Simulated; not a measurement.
Molecule: C6H13O, net charge 0, doublet state. It need not be the lowest isomer of its formula. 
Geometry from a B3LYP-D3(BJ)/def2-TZVP optimisation:
SMILES: CCCC[CH]CO
```xyz
20

C      3.5331    -0.0359     0.6736
C      2.3546    -0.7256    -0.0076
C      1.0874     0.1250    -0.0103
C     -0.1047    -0.5756    -0.6985
C     -1.3438     0.2445    -0.7220
C     -2.2207     0.3793     0.4666
O     -3.5877     0.6251     0.1309
H      3.7808     0.9036     0.1739
H      3.3035     0.1959     1.7164
H      4.4252    -0.6647     0.6613
H      2.6212    -0.9753    -1.0397
H      2.1472    -1.6776     0.4918
H      1.2830     1.0761    -0.5154
H      0.8123     0.3747     1.0193
H     -0.2933    -1.5191    -0.1725
H      0.1925    -0.8358    -1.7189
H     -1.5037     0.9488    -1.5320
H     -1.9322     1.2385     1.0870
H     -2.1271    -0.5119     1.1044
H     -3.8441    -0.0249    -0.5334
```
Charge 0, spin multiplicity 2.


Wanted: enthalpy of formation at 298 K (from the atomisation energy, B3LYP-D3(BJ)/def2-TZVP harmonic zero-point and thermal terms from the program, and the atoms' enthalpies of formation in the G2/97 table; no spin-orbit terms, and no core term in the frozen-core levels), in kcal/mol. Cores are frozen in the correlated levels unless marked. UHF or UKS for open shells. No spin-orbit coupling. No relativistic terms. The coupled-cluster limit lacks core correlation, which all-electron functionals hold. Basis-set limits of correlation are two-point, X^-3; Hartree-Fock from the larger set. The bracket is a focal-point correction in the basis named.

```tsv
level	program	enthalpy of formation at 298 K (kcal/mol)	minus last row
HF/cc-pVDZ	unnamed code	466.4	493.6
PBE-D4/def2-TZVPD	unnamed code + dftd4	-66.1	-38.9
BLYP/def2-TZVPD	unnamed code	0.2	27.4
r2SCAN-D4/def2-TZVPD	unnamed code + dftd4	-33.3	-6.1
B97M-V/def2-TZVPD	unnamed code	-25.9	1.3
PBE0-D3(BJ)/def2-TZVPD	unnamed code + dftd3	-41.7	-14.5
PBE0-D4/def2-TZVP	unnamed code + dftd4	-40.1	-12.9
BHLYP-D3(BJ)/def2-TZVPD	unnamed code + dftd3	16.0	43.2
BHLYP-D4/def2-TZVPD	unnamed code + dftd4	18.5	45.7
CAM-B3LYP-D3(BJ)/def2-TZVPD	unnamed code + dftd3	-35.8	-8.6
B2GP-PLYP-D3(BJ)/def2-TZVPD	unnamed code + dftd3	-4.1	23.1
B2GP-PLYP/def2-TZVPD	unnamed code	0.8	28.0
PBE-QIDH/def2-TZVPD	unnamed code	-17.5	9.7
MP2/cc-pVDZ	unnamed code	85.4	112.6
CCSD/6-31G	unnamed code	235.2	262.4
CCSD/6-31G*	unnamed code	146.5	173.7
CCSD/cc-pVTZ	unnamed code	38.3	65.5
CCSD(T)/6-31G*	unnamed code	132.9	160.1
CCSD(T)/cc-pVDZ	unnamed code	102.7	129.9
CCSD(T)/cc-pVTZ	unnamed code	15.5	42.7
RI-MP2/CBS(cc-pVTZ,cc-pVQZ)+[CCSD(T)-MP2]/cc-pVTZ	unnamed code	-27.2	0.0
```
